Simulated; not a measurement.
Relaxation of [ethanol]+ (intended: bonds 1 C–C, 5 C–H, 1 C–O, 1 H–O; every atom displaced at random, sigma 0.10 A). Method: r2SCAN0/def2-TZVP, unrestricted.

Input:
```yaml
crystal:
  periodic: [false, false, false]
  atoms:
    - { symbol: C, position_ang: [-0.8565, 0.1433, 0.3916] }
    - { symbol: C, position_ang: [0.5151, -0.4037, -0.4081] }
    - { symbol: O, position_ang: [1.4551, 0.2956, -0.1359] }
    - { symbol: H, position_ang: [-1.7561, -0.2583, -0.1707] }
    - { symbol: H, position_ang: [-1.2279, 1.2097, -0.1025] }
    - { symbol: H, position_ang: [-0.7472, 0.2921, 1.232] }
    - { symbol: H, position_ang: [0.6463, -1.4821, -0.1685] }
    - { symbol: H, position_ang: [0.2787, -0.1946, -1.522] }
    - { symbol: H, position_ang: [1.6925, 0.3981, 0.8842] }
basis:
  gaussian: { orbitals: def2-TZVP }
hamiltonian:
  xc: r2scan0
total_charge: 1
magnetization:
  spin_polarized: true
  initial_magnetization: 1
relax:
  f_tol: 0.004
  max_steps: 150
  escape_saddle: false
```

Output:

```
[...]
these checks for a lower state are left out or cut short: starts, cluster_reference, orbital_swaps, neighbouring_geometries, increment
integrals: 0.04 GiB planned
775 factors; their error is unknown
mean field: 0.53 GiB planned
mean field -4207.36229928 eV, -154.6177126460 hartree, gradient 2.2e-5 eV, S^2 0.758571; 0 other end points of the search recorded, 0 dependent functions left out
the calculation of the forces begins
reference -4207.36230778 eV, -154.6177129583 hartree; 13, 12 occupied and 116, 117 virtual orbitals, 775 factors
relax step   3: F+E_penalty+E_count = -4207.36229928 eV  Δ(F+E_penalty+E_count) = -2.863e-1 eV  max|allowed force component| = 1.061e0 eV/Å  Δτ_max = 0.2000 Å  (41 SCF iters, accepted)
these checks for a lower state are left out or cut short: starts, cluster_reference, orbital_swaps, neighbouring_geometries, increment
integrals: 0.04 GiB planned
775 factors; their error is unknown
mean field: 0.53 GiB planned
mean field -4207.33953446 eV, -154.6168760541 hartree, gradient 6.3e-5 eV, S^2 0.759325; 0 other end points of the search recorded, 0 dependent functions left out
the calculation of the forces begins
reference -4207.33954296 eV, -154.6168763665 hartree; 13, 12 occupied and 116, 117 virtual orbitals, 775 factors
relax step   4: F+E_penalty+E_count = -4207.33953446 eV  Δ(F+E_penalty+E_count) = +2.276e-2 eV  max|allowed force component| = 1.142e0 eV/Å  Δτ_max = 0.2000 Å  (43 SCF iters, rejected (line search))
these checks for a lower state are left out or cut short: starts, cluster_reference, orbital_swaps, neighbouring_geometries, increment
integrals: 0.04 GiB planned
775 factors; their error is unknown
mean field: 0.54 GiB planned
mean field -4207.46370903 eV, -154.6214393857 hartree, gradient 7.5e-5 eV, S^2 0.759061; 0 other end points of the search recorded, 0 dependent functions left out
the calculation of the forces begins
reference -4207.46371753 eV, -154.6214396980 hartree; 13, 12 occupied and 116, 117 virtual orbitals, 775 factors
relax step   5: F+E_penalty+E_count = -4207.46370903 eV  Δ(F+E_penalty+E_count) = -1.014e-1 eV  max|allowed force component| = 2.270e-1 eV/Å  Δτ_max = 0.1000 Å  (37 SCF iters, accepted)
these checks for a lower state are left out or cut short: starts, cluster_reference, orbital_swaps, neighbouring_geometries, increment
integrals: 0.04 GiB planned
775 factors; their error is unknown
mean field: 0.54 GiB planned
mean field evaluation 64: about -4207.4750 eV, gradient 7.6e-1 eV
mean field -4207.46761260 eV, -154.6215828390 hartree, gradient 2.4e-5 eV, S^2 0.759232; 0 other end points of the search recorded, 0 dependent functions left out
the calculation of the forces begins
reference -4207.46762111 eV, -154.6215831519 hartree; 13, 12 occupied and 116, 117 virtual orbitals, 775 factors
relax step   6: F+E_penalty+E_count = -4207.46761260 eV  Δ(F+E_penalty+E_count) = -3.904e-3 eV  max|allowed force component| = 1.446e-1 eV/Å  Δτ_max = 0.0163 Å  (39 SCF iters, accepted)
these checks for a lower state are left out or cut short: starts, cluster_reference, orbital_swaps, neighbouring_geometries, increment
integrals: 0.04 GiB planned
775 factors; their error is unknown
mean field: 0.53 GiB planned
mean field -4207.47201230 eV, -154.6217445249 hartree, gradient 1.4e-5 eV, S^2 0.759408; 0 other end points of the search recorded, 0 dependent functions left out
the calculation of the forces begins
reference -4207.47202083 eV, -154.6217448384 hartree; 13, 12 occupied and 116, 117 virtual orbitals, 775 factors
relax step   7: F+E_penalty+E_count = -4207.47201230 eV  Δ(F+E_penalty+E_count) = -4.400e-3 eV  max|allowed force component| = 1.902e-1 eV/Å  Δτ_max = 0.0424 Å  (39 SCF iters, accepted)
these checks for a lower state are left out or cut short: starts, cluster_reference, orbital_swaps, neighbouring_geometries, increment
integrals: 0.04 GiB planned
775 factors; their error is unknown
mean field: 0.53 GiB planned
mean field -4207.47039931 eV, -154.6216852487 hartree, gradient 1.3e-5 eV, S^2 0.759356; 0 other end points of the search recorded, 0 dependent functions left out
the calculation of the forces begins
reference -4207.47040783 eV, -154.6216855620 hartree; 13, 12 occupied and 116, 117 virtual orbitals, 775 factors
relax step   8: F+E_penalty+E_count = -4207.47039931 eV  Δ(F+E_penalty+E_count) = +1.613e-3 eV  max|allowed force component| = 3.197e-1 eV/Å  Δτ_max = 0.0415 Å  (38 SCF iters, rejected (line search))
these checks for a lower state are left out or cut short: starts, cluster_reference, orbital_swaps, neighbouring_geometries, increment
integrals: 0.04 GiB planned
775 factors; their error is unknown
mean field: 0.53 GiB planned
mean field -4207.47315764 eV, -154.6217866156 hartree, gradient 2.4e-5 eV, S^2 0.759493; 0 other end points of the search recorded, 0 dependent functions left out
the calculation of the forces begins
reference -4207.47316618 eV, -154.6217869295 hartree; 13, 12 occupied and 116, 117 virtual orbitals, 775 factors
relax step   9: F+E_penalty+E_count = -4207.47315764 eV  Δ(F+E_penalty+E_count) = -1.145e-3 eV  max|allowed force component| = 1.213e-1 eV/Å  Δτ_max = 0.0208 Å  (38 SCF iters, accepted)
these checks for a lower state are left out or cut short: starts, cluster_reference, orbital_swaps, neighbouring_geometries, increment
integrals: 0.04 GiB planned
775 factors; their error is unknown
mean field: 0.53 GiB planned
mean field evaluation 96: about -4207.4734 eV, gradient 3.8e-3 eV
mean field -4207.47343267 eV, -154.6217967226 hartree, gradient 2.3e-5 eV, S^2 0.759527; 0 other end points of the search recorded, 0 dependent functions left out
the calculation of the forces begins
reference -4207.47344120 eV, -154.6217970363 hartree; 13, 12 occupied and 116, 117 virtual orbitals, 775 factors
relax step  10: F+E_penalty+E_count = -4207.47343267 eV  Δ(F+E_penalty+E_count) = -2.750e-4 eV  max|allowed force component| = 4.203e-2 eV/Å  Δτ_max = 0.0114 Å  (39 SCF iters, accepted)
these checks for a lower state are left out or cut short: starts, cluster_reference, orbital_swaps, neighbouring_geometries, increment
integrals: 0.04 GiB planned
775 factors; their error is unknown
mean field: 0.53 GiB planned
mean field -4207.47347309 eV, -154.6217982080 hartree, gradient 1.1e-5 eV, S^2 0.759507; 0 other end points of the search recorded, 0 dependent functions left out
the calculation of the forces begins
reference -4207.47348162 eV, -154.6217985217 hartree; 13, 12 occupied and 116, 117 virtual orbitals, 775 factors
relax step  11: F+E_penalty+E_count = -4207.47347309 eV  Δ(F+E_penalty+E_count) = -4.042e-5 eV  max|allowed force component| = 1.600e-2 eV/Å  Δτ_max = 0.0039 Å  (41 SCF iters, accepted)
these checks for a lower state are left out or cut short: starts, cluster_reference, orbital_swaps, neighbouring_geometries, increment
integrals: 0.04 GiB planned
775 factors; their error is unknown
mean field: 0.53 GiB planned
mean field -4207.47350378 eV, -154.6217993358 hartree, gradient 2.6e-5 eV, S^2 0.759507; 0 other end points of the search recorded, 0 dependent functions left out
the calculation of the forces begins
reference -4207.47351231 eV, -154.6217996495 hartree; 13, 12 occupied and 116, 117 virtual orbitals, 775 factors
relax step  12: F+E_penalty+E_count = -4207.47350378 eV  Δ(F+E_penalty+E_count) = -3.069e-5 eV  max|allowed force component| = 2.817e-3 eV/Å  Δτ_max = 0.0018 Å  (39 SCF iters, accepted)
integrals: 0.04 GiB planned
775 factors; their error is unknown
mean field: 0.53 GiB planned
mean field evaluation 128: about -4207.4732 eV, gradient 3.3e-1 eV
mean field -4207.47350378 eV, -154.6217993358 hartree, gradient 2.6e-5 eV, S^2 0.759507; 1 other end points of the search recorded, 0 dependent functions left out
the calculation of the forces begins
reference -4207.47351231 eV, -154.6217996495 hartree; 13, 12 occupied and 116, 117 virtual orbitals, 775 factors
Total energy: -4207.47351231 eV, -154.6217996495 hartree
Atom 0 at    -0.983987     0.254772     0.251448 Å, force    -0.000387     0.001442     0.000437 eV/Å
Atom 1 at     0.485332    -0.355985    -0.439377 Å, force    -0.000692    -0.001466     0.002817 eV/Å
Atom 2 at     1.426496     0.487433    -0.062556 Å, force    -0.000047     0.002173    -0.001908 eV/Å
Atom 3 at    -1.682727    -0.459232    -0.171848 Å, force    -0.000787     0.000066     0.000005 eV/Å
Atom 4 at    -1.078556     1.264132    -0.123283 Å, force    -0.000677    -0.000187     0.000023 eV/Å
Atom 5 at    -0.850887     0.177934     1.322052 Å, force    -0.000420     0.000343     0.000086 eV/Å
Atom 6 at     0.544403    -1.363116    -0.036117 Å, force     0.001710     0.000374    -0.001818 eV/Å
Atom 7 at     0.255555    -0.234401    -1.494377 Å, force     0.000702    -0.000858    -0.000871 eV/Å
Atom 8 at     1.884370     0.228562     0.754157 Å, force     0.000598    -0.001887     0.001229 eV/Å
Dipole moment:    -0.031889    -0.275483     0.206595 e Å
```

Vibrations at the relaxed geometry, end of the output:

```
Atom 0 at    -0.983987     0.254772     0.251448 Å, force    -0.000542     0.001536     0.000533 eV/Å
Atom 1 at     0.485332    -0.355985    -0.439377 Å, force    -0.000365    -0.001737     0.002841 eV/Å
Atom 2 at     1.426496     0.487433    -0.062556 Å, force    -0.000373     0.002238    -0.002073 eV/Å
Atom 3 at    -1.682727    -0.459232    -0.171848 Å, force    -0.000733     0.000117     0.000025 eV/Å
Atom 4 at    -1.078556     1.264132    -0.123283 Å, force    -0.000663    -0.000158     0.000058 eV/Å
Atom 5 at    -0.850886     0.177934     1.322052 Å, force    -0.000394     0.000326     0.000008 eV/Å
Atom 6 at     0.544403    -1.363116    -0.036117 Å, force     0.001663     0.000347    -0.001809 eV/Å
Atom 7 at     0.255555    -0.234401    -1.494377 Å, force     0.000787    -0.000763    -0.000849 eV/Å
Atom 8 at     1.884370     0.228563     0.754157 Å, force     0.000620    -0.001907     0.001266 eV/Å
Dipole moment:    -0.031893    -0.275485     0.206592 e Å
Vibrations: 230.88 270.24 412.64 495.58 849.34 865.71 962.77 1114.82 1144.85 1294.37 1326.14 1388.69 1427.75 1465.41 1534.04 3101.99 3114.40 3219.84 3259.62 3290.28 3730.90 cm⁻¹, zero-point energy 2.138744 eV
```

Outcome: the intended bonds are there; minimum. <S²> = 0.76. Bonds are judged by distance (1.2 times the sum of covalent radii, 1.32 for bridging hydrogen, 1.5 where pieces are held stiffly; atoms across a flat four-ring of two O, N, S or halogen bridges, and doubly bridged s-block atoms, are not joined).
